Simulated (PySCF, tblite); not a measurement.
# C₃H₄O₂: tautomers, NMR shifts, part 3 of 3

tblite 0.8.0 and PySCF 2.14.0. Atoms count from 0. The steps go on from the part before.

## Step 20: NMR shifts (C₃H₄O₂, OC1=COC1): GIAO PBE0/pcSseg-1

Job settings and geometry (Å):

```
{"job": {"kind": "nmr", "xc": "PBE0", "basis": "pcSseg-1", "pop": false}, "charge": 0, "multiplicity": 1}
O      1.671116    -0.725624     0.198766
C      0.495204    -0.110370     0.024094
C     -0.035618     1.068206    -0.339521
O     -1.373632     0.689984    -0.203689
C     -0.904383    -0.616546     0.200451
H      2.384255    -0.109718    -0.003505
H      0.251419     2.070798    -0.656389
H     -1.219231    -0.855668     1.228202
H     -1.239807    -1.397754    -0.499347
```

With the program's defaults for keys left out, this is: GIAO PBE0/pcSseg-1 NMR shielding, non-relativistic, gas phase.

What it wrote:

```text
coarse grid: 7912 points
cycle   1  E = -266.6250614099  dE =  9.610e-01  |g| = 6.843e-01  |ddm| = 2.728e+00
cycle   2  E = -266.5334284678  dE =  9.163e-02  |g| = 1.001e+00  |ddm| = 1.097e+00
cycle   3  E = -266.7062769567  dE = -1.728e-01  |g| = 1.179e-01  |ddm| = 6.683e-01
cycle   4  E = -266.7084137691  dE = -2.137e-03  |g| = 5.668e-02  |ddm| = 1.156e-01
cycle   5  E = -266.7089761550  dE = -5.624e-04  |g| = 1.870e-02  |ddm| = 5.460e-02
cycle   6  E = -266.7090534788  dE = -7.732e-05  |g| = 4.256e-03  |ddm| = 1.761e-02
cycle   7  E = -266.7090572986  dE = -3.820e-06  |g| = 1.227e-03  |ddm| = 3.668e-03
final grid: 77528 points
cycle   8  E = -266.7594835843  dE = -9.336e-06  |g| = 1.180e-02  |ddm| = 2.091e-02
cycle   9  E = -266.7594466828  dE =  3.690e-05  |g| = 1.867e-02  |ddm| = 1.606e-02
cycle  10  E = -266.7595081476  dE = -6.146e-05  |g| = 7.632e-04  |ddm| = 1.010e-02
cycle  11  E = -266.7595082619  dE = -1.143e-07  |g| = 2.871e-04  |ddm| = 7.826e-04
cycle  12  E = -266.7595082758  dE = -1.393e-08  |g| = 1.358e-04  |ddm| = 3.080e-04
cycle  13  E = -266.7595082798  dE = -3.984e-09  |g| = 1.619e-05  |ddm| = 1.140e-04
cycle  14  E = -266.7595082798  dE = -5.116e-11  |g| = 6.557e-06  |ddm| = 1.592e-05
converged SCF energy = -266.7595082798

GIAO shielding tensors (ppm)
atom      isotropic    diamagn.    paramagn.     s11        s22        s33       span
  0 O      241.509     387.410    -145.902    190.295    256.250    277.980     87.685
  1 C       40.528     250.895    -210.367    -44.706     54.070    112.219    156.925
  2 C       52.730     255.780    -203.050      6.826     71.179     80.184     73.358
  3 O      268.398     395.593    -127.195    181.666    292.762    330.767    149.101
  4 C      106.934     247.208    -140.274     75.392     91.407    154.002     78.610
  5 H       28.420      30.872      -2.452     21.057     26.182     38.023     16.966
  6 H       25.126      30.578      -5.452     23.319     24.272     27.789      4.470
  7 H       26.333      28.127      -1.794     23.972     25.510     29.518      5.546
  8 H       26.334      28.122      -1.789     23.974     25.515     29.511      5.537
```

Wall time 5 s (1 thread of Arm Neoverse V1, shared host).

The references, computed at this level on geometries of the same kind, shield at (ppm): 1H TMS 31.27, 13C TMS 184.4, 17O H2O 334.6. Their shielding less the atom's gives the shift. The references are single molecules in the gas phase, so shifts against H2O, NH3, PH3, H3PO4 or CFCl3 are not on the usual liquid scales and can be off by tens of ppm. Atoms listed in one row are averaged.

```csv
atoms,environment,σ (ppm),δ (ppm),δ scaled to CDCl3
C1,alkene carbon bearing oxygen,40.5,143.9,139.2
C2,alkene carbon bearing oxygen,52.7,131.7,127.4
C4,allylic sp3 CH2 bonded to O,106.9,77.5,74.7
H6,hydrogen on an alkene carbon bearing oxygen,25.13,6.14,6.04
"H7, H8",hydrogen on an allylic sp3 CH2 bonded to O,26.33,4.93,4.89
H5,hydrogen on an enol oxygen,28.42,2.85,–
O0,enol oxygen,241.5,93.1,–
O3,ether oxygen,268.4,66.2,–
```

The scaled column applies a straight-line fit of computed shieldings to shifts measured in CDCl3 (root-mean-square error 0.21 ppm for H, 2.0 ppm for C).

Ring of atoms C1, C2, O3, C4: NICS(0) -8.1, NICS(1) -1.7, NICS(1)zz -2.8 ppm (means of both faces).

## Step 21: Spectra of the species

Job settings and geometry (Å):

```
{"job": {"kind": "ta", "tautomers": ["OC1=COC1"], "geom": {"xc": "PBE0", "basis": "def2-SVP", "d3": "d3bj", "grid": 1}, "hess": 1, "level": {"xc": "wB97X", "basis": "def2-TZVP", "d3": "d3bj", "solvents": ["acetone", "chloroform", "water"]}, "spectra": true}, "charge": 0, "multiplicity": 1}
O     -0.622204     1.365281     1.384288
C     -0.258364     0.571543     0.575962
C      0.993961     0.332815    -0.259016
O      0.374739    -0.811878    -0.840209
C     -0.833339    -0.668698    -0.097686
H      1.904378     0.097179     0.322069
H      1.228405     1.128818    -0.989244
H     -1.038714    -1.515854     0.582147
H     -1.722907    -0.488833    -0.728633
```

What it wrote:

```text
nmr O=C1COC1 +0: GIAO PBE0/pcSseg-1 NMR shielding, non-relativistic, gas phase
nmr OC1=COC1 +0: GIAO PBE0/pcSseg-1 NMR shielding, non-relativistic, gas phase
```

Run time: 10 s. Hardware: 1 thread of Arm Neoverse V1, shared host.

This step only lists the spectra that were run on the species above.

## Step 22: Single point (C3H4O2): BP86/def2-TZVP

Geometry: PBE0-D3(BJ)/def2-SVP.

Job settings and geometry (Å):

```
{"job": {"kind": "sp", "xc": "BP86", "basis": "def2-TZVP", "grid": 3, "scf": {"guess": "atom"}}, "charge": 0, "multiplicity": 1}
O     -0.622204     1.365281     1.384288
C     -0.258364     0.571543     0.575962
C      0.993961     0.332815    -0.259016
O      0.374739    -0.811878    -0.840209
C     -0.833339    -0.668698    -0.097686
H      1.904378     0.097179     0.322069
H      1.228405     1.128818    -0.989244
H     -1.038714    -1.515854     0.582147
H     -1.722907    -0.488833    -0.728633
```

What it wrote:

```text
final grid: 109752 points
cycle   1  E = -266.9056196790  dE =  1.307e+00  |g| = 1.229e+00  |ddm| = 2.548e+00
cycle   2  E = -266.2831891628  dE =  6.224e-01  |g| = 2.101e+00  |ddm| = 1.325e+01
cycle   3  E = -267.1748452143  dE = -8.917e-01  |g| = 5.251e-01  |ddm| = 1.240e+01
cycle   4  E = -267.2233962209  dE = -4.855e-02  |g| = 1.624e-01  |ddm| = 3.576e-01
cycle   5  E = -267.2266125795  dE = -3.216e-03  |g| = 1.169e-01  |ddm| = 1.878e-01
cycle   6  E = -267.2290070945  dE = -2.395e-03  |g| = 2.173e-02  |ddm| = 1.174e-01
cycle   7  E = -267.2290969329  dE = -8.984e-05  |g| = 2.444e-03  |ddm| = 2.260e-02
cycle   8  E = -267.2290981948  dE = -1.262e-06  |g| = 2.700e-04  |ddm| = 4.059e-03
cycle   9  E = -267.2290981632  dE =  3.163e-08  |g| = 1.612e-04  |ddm| = 3.674e-04
cycle  10  E = -267.2290981687  dE = -5.539e-09  |g| = 5.928e-05  |ddm| = 2.187e-04
converged SCF energy = -267.2290981687
```

Run time: 14 s. Hardware: 1 thread of Arm Neoverse V1, shared host.

## Step 23: Single point (C₃H₄O₂): BP86/def2-TZVP in cyclohexane

Geometry: PBE0-D3(BJ)/def2-SVP.

Settings changed since step 22:

```diff
@@ -1,2 +1,2 @@
-{"job": {"kind": "sp", "xc": "BP86", "basis": "def2-TZVP", "grid": 3, "scf": {"guess": "atom"}}, "charge": 0, "multiplicity": 1}
+{"job": {"kind": "sp", "xc": "BP86", "basis": "def2-TZVP", "grid": 3, "solvent": "cyclohexane", "scf": {"guess": "atom"}}, "charge": 0, "multiplicity": 1}
 O     -0.622204     1.365281     1.384288
```

What it wrote:

```text
final grid: 109752 points
cycle   1  E = -266.9128933091  dE =  1.300e+00  |g| = 1.226e+00  |ddm| = 2.547e+00
cycle   2  E = -266.3478312936  dE =  5.651e-01  |g| = 2.047e+00  |ddm| = 1.090e+01
cycle   3  E = -267.1836559699  dE = -8.358e-01  |g| = 5.008e-01  |ddm| = 1.005e+01
cycle   4  E = -267.2280548471  dE = -4.440e-02  |g| = 1.446e-01  |ddm| = 3.322e-01
cycle   5  E = -267.2307326618  dE = -2.678e-03  |g| = 1.020e-01  |ddm| = 1.608e-01
cycle   6  E = -267.2325387051  dE = -1.806e-03  |g| = 1.964e-02  |ddm| = 9.922e-02
cycle   7  E = -267.2326092426  dE = -7.054e-05  |g| = 2.364e-03  |ddm| = 1.760e-02
cycle   8  E = -267.2326101635  dE = -9.209e-07  |g| = 8.779e-04  |ddm| = 4.412e-03
cycle   9  E = -267.2326103449  dE = -1.814e-07  |g| = 2.120e-04  |ddm| = 9.461e-04
cycle  10  E = -267.2326103716  dE = -2.674e-08  |g| = 3.676e-05  |ddm| = 2.335e-04
cycle  11  E = -267.2326103719  dE = -3.025e-10  |g| = 2.179e-06  |ddm| = 2.749e-05
converged SCF energy = -267.2326103719
```

Wall time 9.6 s (1 thread of Arm Neoverse V1, shared host); peak memory 0.62 GiB.

## Step 24: Single point (C₃H₄O₂, OC1=COC1): BP86/def2-TZVP

Geometry: PBE0-D3(BJ)/def2-SVP.

Job settings and geometry (Å):

```
{"job": {"kind": "sp", "xc": "BP86", "basis": "def2-TZVP", "grid": 3, "scf": {"guess": "atom"}}, "charge": 0, "multiplicity": 1}
O      1.671116    -0.725624     0.198766
C      0.495204    -0.110370     0.024094
C     -0.035618     1.068206    -0.339521
O     -1.373632     0.689984    -0.203689
C     -0.904383    -0.616546     0.200451
H      2.384255    -0.109718    -0.003505
H      0.251419     2.070798    -0.656389
H     -1.219231    -0.855668     1.228202
H     -1.239807    -1.397754    -0.499347
```

What it wrote:

```text
final grid: 109752 points
cycle   1  E = -266.8376816402  dE =  1.453e+00  |g| = 1.266e+00  |ddm| = 2.597e+00
cycle   2  E = -266.3109508920  dE =  5.267e-01  |g| = 2.011e+00  |ddm| = 5.171e+00
cycle   3  E = -267.1825630760  dE = -8.716e-01  |g| = 2.594e-01  |ddm| = 4.490e+00
cycle   4  E = -267.1883841168  dE = -5.821e-03  |g| = 1.973e-01  |ddm| = 3.036e-01
cycle   5  E = -267.1963656212  dE = -7.982e-03  |g| = 5.575e-02  |ddm| = 1.525e-01
cycle   6  E = -267.1968264616  dE = -4.608e-04  |g| = 3.188e-02  |ddm| = 6.772e-02
cycle   7  E = -267.1970461156  dE = -2.197e-04  |g| = 3.488e-03  |ddm| = 2.646e-02
cycle   8  E = -267.1970476568  dE = -1.541e-06  |g| = 2.013e-03  |ddm| = 3.362e-03
cycle   9  E = -267.1970485264  dE = -8.696e-07  |g| = 3.576e-04  |ddm| = 1.569e-03
cycle  10  E = -267.1970484909  dE =  3.554e-08  |g| = 1.840e-04  |ddm| = 3.819e-04
cycle  11  E = -267.1970484973  dE = -6.447e-09  |g| = 5.761e-05  |ddm| = 1.573e-04
converged SCF energy = -267.1970484973
```

Wall time 15 s (1 thread of Arm Neoverse V1, shared host).

## Step 25: Single point (C₃H₄O₂, OC1=COC1): BP86/def2-TZVP in cyclohexane

Geometry: PBE0-D3(BJ)/def2-SVP.

Settings changed since step 24:

```diff
@@ -1,2 +1,2 @@
-{"job": {"kind": "sp", "xc": "BP86", "basis": "def2-TZVP", "grid": 3, "scf": {"guess": "atom"}}, "charge": 0, "multiplicity": 1}
+{"job": {"kind": "sp", "xc": "BP86", "basis": "def2-TZVP", "grid": 3, "solvent": "cyclohexane", "scf": {"guess": "atom"}}, "charge": 0, "multiplicity": 1}
 O      1.671116    -0.725624     0.198766
```

What it wrote:

```text
final grid: 109752 points
cycle   1  E = -266.8472582522  dE =  1.443e+00  |g| = 1.259e+00  |ddm| = 2.596e+00
cycle   2  E = -266.3706523861  dE =  4.766e-01  |g| = 1.954e+00  |ddm| = 5.099e+00
cycle   3  E = -267.1882886040  dE = -8.176e-01  |g| = 2.475e-01  |ddm| = 4.411e+00
cycle   4  E = -267.1940950836  dE = -5.806e-03  |g| = 1.809e-01  |ddm| = 2.784e-01
cycle   5  E = -267.2008394140  dE = -6.744e-03  |g| = 4.284e-02  |ddm| = 1.318e-01
cycle   6  E = -267.2010513168  dE = -2.119e-04  |g| = 2.921e-02  |ddm| = 5.465e-02
cycle   7  E = -267.2012353742  dE = -1.841e-04  |g| = 2.782e-03  |ddm| = 2.411e-02
cycle   8  E = -267.2012363373  dE = -9.630e-07  |g| = 1.633e-03  |ddm| = 2.797e-03
cycle   9  E = -267.2012368772  dE = -5.400e-07  |g| = 2.883e-04  |ddm| = 1.237e-03
cycle  10  E = -267.2012368888  dE = -1.152e-08  |g| = 1.612e-04  |ddm| = 2.997e-04
cycle  11  E = -267.2012368937  dE = -4.920e-09  |g| = 4.469e-05  |ddm| = 1.295e-04
converged SCF energy = -267.2012368937
```

Run time: 9.2 s. Hardware: 1 thread of Arm Neoverse V1, shared host; peak memory 0.66 GiB.

## Step 26: Tautomers: BP86/def2-TZVP

This step combines the energies above: geometries from PBE0-D3(BJ)/def2-SVP, zero-point and thermal terms from PBE0-D3(BJ)/def2-SVP.

Job settings and geometry (Å):

```
{"job": {"kind": "ta", "tautomers": ["OC1=COC1"], "geom": {"xc": "PBE0", "basis": "def2-SVP", "d3": "d3bj", "grid": 1}, "hess": 1, "level": {"xc": "BP86", "basis": "def2-TZVP", "grid": 3, "scf": {"guess": "atom"}, "solvents": ["cyclohexane"]}}, "charge": 0, "multiplicity": 1}
O     -0.622204     1.365281     1.384288
C     -0.258364     0.571543     0.575962
C      0.993961     0.332815    -0.259016
O      0.374739    -0.811878    -0.840209
C     -0.833339    -0.668698    -0.097686
H      1.904378     0.097179     0.322069
H      1.228405     1.128818    -0.989244
H     -1.038714    -1.515854     0.582147
H     -1.722907    -0.488833    -0.728633
```

Output (the driver's rows laid out field by field):

```text
tautomers, BP86/def2-TZVP // PBE0-D3(BJ)/def2-SVP

row 1
  formula                 C3H4O2
  charge                  0
  multiplicity            1
  smiles                  O=C1COC1
  kept                    yes
  pieces                  1
  point_group             C2v
  electronic              0.0
  enthalpy                0.0
  free_energy             0.0
  solution                cyclohexane 0.0
  share_gas               1.0
  share_solution          cyclohexane 1.0

row 2
  formula                 C3H4O2
  charge                  0
  multiplicity            1
  smiles                  OC1=COC1
  kept                    yes
  pieces                  1
  point_group             Cs
  electronic              84.15
  enthalpy                85.51
  free_energy             83.51
  solution                cyclohexane 81.74
  share_gas               2.343e-15
  share_solution          cyclohexane 4.784e-15
```

Wall time 47 s (1 thread of Arm Neoverse V1, shared host); peak memory 0.66 GiB.

Energies above the first form (kJ/mol, gas phase, 298 K for the thermal columns):

```csv
no.,tautomer,electronic,enthalpy,free energy
form 0,O=C1COC1,0.0,0.0,0.0
form 1,OC1=COC1,84.2,85.5,83.5
```

Free energies in a continuum (kJ/mol, same sign): cyclohexane: form 0 0.0, form 1 81.7.

Shares at 298 K in the gas phase: 0: 100 %, 1: 0 %.

## Step 27: Results

The summary covers parts 1 to 3.

```
                                                               quantity                  value
                              strongest single infrared mode (GFN2-xTB)  1888 cm⁻¹, 481 km/mol
                                           zero-point energy (GFN2-xTB)          40.8 kcal/mol
                                                            point group                    C2v
                                   rotational constants (main isotopes)  12.35, 5.00, 3.73 GHz
               ΔH above the first form, form 0 (wB97X-D3(BJ)/def2-TZVP)             0.0 kJ/mol
               ΔH above the first form, form 1 (wB97X-D3(BJ)/def2-TZVP)            98.0 kJ/mol
13C shifts against TMS (PBE0/pcSseg-1, means over atoms taken as alike)        207.8, 94.2 ppm
 1H shifts against TMS (PBE0/pcSseg-1, means over atoms taken as alike)               5.30 ppm
                                 17O shifts against H2O (PBE0/pcSseg-1)        656.9, -8.8 ppm
                       ΔH above the first form, form 0 (BP86/def2-TZVP)             0.0 kJ/mol
                       ΔH above the first form, form 1 (BP86/def2-TZVP)            85.5 kJ/mol
```

In words: All 21 modes are real, so the xTB geometry is a minimum. The strongest single mode, at 1888 cm⁻¹, moves mainly C1 and O0. GFN2-xTB is a fitted tight-binding method: band positions and strengths are rough. Its intensities can rank the bands wrongly. Relaxing lowered the energy by 0.020 eV in 5 steps; the close pair that moved most is C4–H7, from 1.093 to 1.105 Å (PBE0/def2-SVP). At wB97X-D3(BJ)/def2-TZVP the ΔH above the first form runs from 0.0 kJ/mol (form 0) to 98.0 kJ/mol (form 1). C1 (ketone carbonyl carbon) lies farthest downfield among carbon, at 207.8 ppm; low-lying n→π* states of the double bond to the heteroatom give a large paramagnetic term (-272 ppm). At PBE0/pcSseg-1: The widest tensor belongs to O0: span 1175 ppm, with a paramagnetic part of -720 ppm. At BP86/def2-TZVP the ΔH above the first form runs from 0.0 kJ/mol (form 0) to 85.5 kJ/mol (form 1).
